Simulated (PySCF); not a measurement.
PySCF input:

```python
from pyscf import gto, scf, dft

mol = gto.M(
    atom='''
    O     0.02055575    1.37954633   -0.01097938
    C    -0.01134845    0.01890589    0.22432295
    H     0.91976598    1.70434922    0.11067332
    C    -1.34682762   -0.56808966   -0.05151891
    C     1.23987973   -0.74032850   -0.04973274
    H    -1.55796574   -0.61643837   -1.13244864
    H     1.46139415   -0.79556071   -1.12918124
    H    -2.13554147    0.03305249    0.40408140
    H     2.10665427   -0.27840017    0.43425102
    H    -1.41082895   -1.58326961    0.34158965
    H     1.16185374   -1.76302978    0.32044181
    ''',
    basis='def2-tzvpd',
    charge=0,
    spin=1,
    verbose=4,
)

mf = dft.UKS(mol, xc='m062x').density_fit(auxbasis='def2-universal-jkfit')
mf.grids.level = 4
mf.conv_tol = 1e-9
mf.max_cycle = 100
mf.max_memory = 1500
mf.kernel()
if not mf.converged:
    mf = mf.newton()
    mf.kernel(mf.make_rdm1())
for _ in range(2):
    mo, _, stable, _ = mf.stability(return_status=True)
    if stable:
        break
    mf.kernel(mf.make_rdm1(mo, mf.mo_occ))
mf.analyze()
```

Q: Which total energy does the run end on?

A: -193.68548 Eh (M06-2X/def2-TZVPD).
